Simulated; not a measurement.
Predict the output of the script below (Python API).

The script reads `c5h5f.xyz`:
```text
11

C     1.99970   -0.46270    0.37090
C     0.91980    0.19180    0.02020
C     0.29720    1.32130   -0.48320
C    -0.44590    0.28780   -0.13080
C    -1.73070   -0.34970    0.02190
F    -1.80120   -1.49410   -0.71160
H     1.93680   -1.47130    0.76420
H     2.98180   -0.01480    0.27030
H     0.29830    2.30010   -0.87530
H    -1.91670   -0.61440    1.06670
H    -2.53920    0.30610   -0.31330
```

The script, `energy_c5h5f.py`:
```python
"""Electronic structure of the C5H5F molecule."""

from pathlib import Path
import argparse

import dft as az
import numpy as np

parser = argparse.ArgumentParser(description="Electronic structure of the C5H5F molecule.")
parser.add_argument("--basis", default="6-31G*", help="Gaussian basis set")
parser.add_argument("--xc", required=True, help="exchange-correlation functional")
args = parser.parse_args()


def main() -> None:
    geometry = az.Crystal.molecule_from_extxyz("c5h5f.xyz")

    job = (
        geometry.calculation()
        .basis(gaussian=args.basis)  # atom-centred Gaussian functions
        .functional(args.xc)
        .forces()  # eV per angstrom
        .orbitals()
    )
    out = job.run(threads=1, pin="off", runs_dir="out")
    report = out.report

    print("reference energy %16.6f eV" % report["reference_energy_ev"])
    print("total energy     %16.6f eV" % report["free_energy_ev"])
    print("occupied orbitals outside the frozen core (up, down):", report["n_occupied"], " frozen:", report["n_frozen"], " virtual:", report["n_virtual"])

    symbols = [site.symbol for site in geometry.cartesian_sites]
    forces = np.array(report["forces_ev_ang"])
    print("largest force", round(float(np.linalg.norm(forces, axis=1).max()), 4), "eV/A, rms", round(float(np.sqrt((forces ** 2).mean())), 4))

    charges = report["charge_distribution"]
    dipole = np.array(charges["dipole_moment_e_ang"]) * 4.803205
    print("dipole (D): {:.3f} {:.3f} {:.3f}, length {:.3f}".format(*dipole, np.linalg.norm(dipole)))
    print("atom  Mulliken   Lowdin")
    for symbol, m, l in zip(symbols, charges["mulliken_charges_e"], charges["lowdin_charges_e"]):
        print(f"{symbol:4s} {m:9.3f} {l:8.3f}")

    lines = Path(report["orbitals_path"]).read_text().splitlines()
    field_of = lambda key: [line.split("=")[1].strip() for line in lines if line.startswith(key)]
    orbitals = [(27.211386 * float(e), s, float(n)) for e, s, n in zip(field_of("Ene="), field_of("Spin="), field_of("Occup="))]
    homo = max(e for e, _, n in orbitals if n > 0.5)
    lumo = min(e for e, _, n in orbitals if n < 0.5)
    for e, spin, n in sorted(orbitals):
        if homo - 10 < e < lumo + 5:
            print(f"{spin:6s} {e:10.3f} eV  occupation {n:.0f}")


if __name__ == "__main__":
    main()
```

```console
$ python energy_c5h5f.py --xc pbe0
reference energy     -7970.434422 eV
total energy         -7970.434422 eV
occupied orbitals outside the frozen core (up, down): [22, 22]  frozen: 0  virtual: [78, 78]
largest force 3.0157 eV/A, rms 0.7847
dipole (D): -1.666 2.267 0.296, length 2.829
atom  Mulliken   Lowdin
C       -0.578   -0.346
C        0.195   -0.094
C       -0.205   -0.041
C        0.089   -0.062
C       -0.066   -0.098
F       -0.292   -0.038
H        0.155    0.133
H        0.152    0.132
H        0.195    0.162
H        0.183    0.130
H        0.173    0.121
Alpha     -15.463 eV  occupation 2
Alpha     -14.306 eV  occupation 2
Alpha     -14.295 eV  occupation 2
Alpha     -13.157 eV  occupation 2
Alpha     -11.961 eV  occupation 2
Alpha     -11.112 eV  occupation 2
Alpha     -10.873 eV  occupation 2
Alpha     -10.303 eV  occupation 2
Alpha      -9.479 eV  occupation 2
Alpha      -8.631 eV  occupation 2
Alpha      -5.628 eV  occupation 2
Alpha      -0.612 eV  occupation 0
Alpha       2.260 eV  occupation 0
Alpha       3.265 eV  occupation 0
Alpha       3.586 eV  occupation 0
Alpha       3.784 eV  occupation 0
```

Reading the output:
- Total energies depend on the basis set; only differences at equal settings carry meaning.
- The geometry is a force-field or estimated start, not a minimum of this method, and the basis set is short of its limit.
- The Löwdin charges here are taken after orthogonalising the functions within each atom; they differ from plain Löwdin charges, and their signs can be unphysical.
- Alpha marks a spatial orbital of a restricted run, filled by both spins.
- Levels such as HOMO and LUMO are orbital energies: with these approximate functionals they aren't the ionisation energy and electron affinity, and their gap isn't the fundamental gap.
- Hardware and time: 5.3 s on 1 thread of Arm Neoverse V1, on a shared host, peak memory 0.26 GiB.
